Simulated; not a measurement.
Nudged elastic band run: CHNaS

Input:

```yaml
crystal:
  periodic: [false, false, false]
  atoms:
    - { symbol: Na, position_ang: [1.216803, -0.138594, 1.489849] }
    - { symbol: C, position_ang: [-0.184952, -0.37819, -0.236066] }
    - { symbol: S, position_ang: [-0.187712, 1.289633, -0.199821] }
    - { symbol: H, position_ang: [-0.844129, -0.772839, -1.053962] }
basis:
  gaussian: { orbitals: def2-SVP }
hamiltonian:
  xc: lda
neb:
  order_check: false
  images: 7
  f_tol: 0.05
  max_iterations: 60
  final_atoms:
    - { symbol: Na, position_ang: [1.61326056, 0.00906308, 1.97976882] }
    - { symbol: C, position_ang: [0.23631412, -0.51859838, 0.27742255] }
    - { symbol: S, position_ang: [-0.51011158, 0.59039173, -0.61187766] }
    - { symbol: H, position_ang: [-1.3394531, -0.08084643, -1.64531371] }
  initial_path:
    images:
      - { positions_ang: [[1.216803, -0.138594, 1.489849], [-0.184952, -0.37819, -0.236066], [-0.187712, 1.289633, -0.199821], [-0.844129, -0.772839, -1.053962]] }
      - { positions_ang: [[1.27386571, -0.13719229, 1.55983952], [-0.13531339, -0.40966603, -0.17571836], [-0.24746594, 1.21407154, -0.27493758], [-0.89107638, -0.66720323, -1.10918359]] }
      - { positions_ang: [[1.33092843, -0.13579057, 1.62983004], [-0.08567479, -0.44114205, -0.11537072], [-0.30721988, 1.13851008, -0.35005415], [-0.93802376, -0.56156746, -1.16440517]] }
      - { positions_ang: [[1.38799114, -0.13438886, 1.69982057], [-0.03603618, -0.47261808, -0.05502308], [-0.36697382, 1.06294862, -0.42517073], [-0.98497114, -0.45593169, -1.21962676]] }
      - { positions_ang: [[1.44505385, -0.13298714, 1.76981109], [0.01360243, -0.50409411, 0.00532456], [-0.42672776, 0.98738716, -0.5002873], [-1.03191852, -0.35029592, -1.27484834]] }
      - { positions_ang: [[1.48710553, -0.09747459, 1.82230052], [0.06928035, -0.50772018, 0.07334905], [-0.44757371, 0.88813831, -0.52818489], [-1.10880216, -0.28293354, -1.36746468]] }
      - { positions_ang: [[1.52915721, -0.06196203, 1.87478995], [0.12495827, -0.51134625, 0.14137355], [-0.46841967, 0.78888945, -0.55608248], [-1.18568581, -0.21557117, -1.46008103]] }
      - { positions_ang: [[1.57120888, -0.02644948, 1.92727938], [0.18063619, -0.51497231, 0.20939805], [-0.48926562, 0.68964059, -0.58398007], [-1.26256945, -0.1482088, -1.55269737]] }
      - { positions_ang: [[1.61326056, 0.00906308, 1.97976882], [0.23631412, -0.51859838, 0.27742255], [-0.51011158, 0.59039173, -0.61187766], [-1.3394531, -0.08084643, -1.64531371]] }
```

Command:

```bash
$ dft run input.yaml --threads 1 --pin off --max-ram 2048MiB --backend cpu --events-out ev --progress --plain --runs-dir out
```

Output, in part (warnings, iteration lines, the closing report on the highest movable image, with atoms numbered from 0):

```
NEB end point (image 0): max|allowed force component| = 2.094e-3 eV/Å (the criterion of neb.relax_end_points is 1.000e-2)
NEB end point (image 8): max|allowed force component| = 1.768e-2 eV/Å (the criterion of neb.relax_end_points is 1.000e-2)
NEB iter   1: max|band force component| = 3.281e0 eV/Å  barrier→ = 3.8874 eV  barrier← = 1.8147 eV  Δτ_max = 0.1718 Å  (534 SCF iters)
NEB iter   2: max|band force component| = 1.555e0 eV/Å  barrier→ = 3.3621 eV  barrier← = 1.2894 eV  Δτ_max = 0.2000 Å  (245 SCF iters)
NEB iter   3: max|band force component| = 1.996e0 eV/Å  barrier→ = 3.2666 eV  barrier← = 1.1938 eV  Δτ_max = 0.0863 Å  (236 SCF iters)
NEB iter   4: max|band force component| = 5.493e-1 eV/Å  barrier→ = 3.2434 eV  barrier← = 1.1707 eV  Δτ_max = 0.0516 Å  (225 SCF iters)
NEB iter   5: max|band force component| = 5.945e-1 eV/Å  barrier→ = 3.2561 eV  barrier← = 1.1833 eV  Δτ_max = 0.0254 Å  (209 SCF iters)
NEB iter   6: max|band force component| = 8.715e-1 eV/Å  barrier→ = 3.2604 eV  barrier← = 1.1876 eV  CI = image 5  Δτ_max = 0.0503 Å  (203 SCF iters)
NEB iter   7: max|band force component| = 8.068e-1 eV/Å  barrier→ = 3.3388 eV  barrier← = 1.2660 eV  CI = image 5  Δτ_max = 0.0444 Å  (214 SCF iters)
NEB iter   8: max|band force component| = 2.926e-1 eV/Å  barrier→ = 3.3617 eV  barrier← = 1.2889 eV  CI = image 5  Δτ_max = 0.0119 Å  (216 SCF iters)
NEB iter   9: max|band force component| = 7.197e-2 eV/Å  barrier→ = 3.3577 eV  barrier← = 1.2849 eV  CI = image 5  Δτ_max = 0.0051 Å  (189 SCF iters)
NEB iter  10: max|band force component| = 5.769e-3 eV/Å  barrier→ = 3.3575 eV  barrier← = 1.2847 eV  CI = image 5  Δτ_max = 0.0000 Å  (592 SCF iters)
Total energy: -16223.96406085 eV, -596.2196822383 hartree
Atom 0 at     1.547385    -0.268295     1.892379 Å, force    -0.001828     0.000086    -0.002241 eV/Å
Atom 1 at     0.073127    -0.355317     0.081324 Å, force     0.005049    -0.001168     0.006167 eV/Å
Atom 2 at    -0.653037     0.961108    -0.778582 Å, force    -0.000582     0.000084    -0.000712 eV/Å
Atom 3 at    -0.967465    -0.337486    -1.195121 Å, force    -0.002639     0.000997    -0.003214 eV/Å
Dipole moment:     0.364590    -0.031456     0.446628 e Å
```

The run converged. Neighbouring images differ by up to 1.5 eV, so the band resolves the path poorly. A vibrational analysis at the climbing image gives one clearly imaginary mode, 1550i cm⁻¹: a first-order saddle point. The orbitals stay closed-shell, which can raise the energy where a bond breaks towards radicals; this wasn't checked here.

Final band (atoms are numbered from 1 in the order of the input):

| image | path coordinate (Å) | energy (kJ/mol) | C2–H4 (Å) | S3–H4 (Å) |
| --- | --- | --- | --- | --- |
| 0 | 0.00 | 0.0 | 1.12 | 2.33 |
| 1 | 0.31 | 7.8 | 1.12 | 2.32 |
| 2 | 0.61 | 28.8 | 1.12 | 2.19 |
| 3 | 0.92 | 100.7 | 1.14 | 1.91 |
| 4 | 1.22 | 240.9 | 1.32 | 1.61 |
| 5 | 1.53 | 323.9 | 1.65 | 1.40 |
| 6 | 1.88 | 258.4 | 2.05 | 1.37 |
| 7 | 2.23 | 204.4 | 2.44 | 1.46 |
| 8 | 2.58 | 200.0 | 2.52 | 1.49 |

The run took 56 s on 1 CPU thread of a shared host.
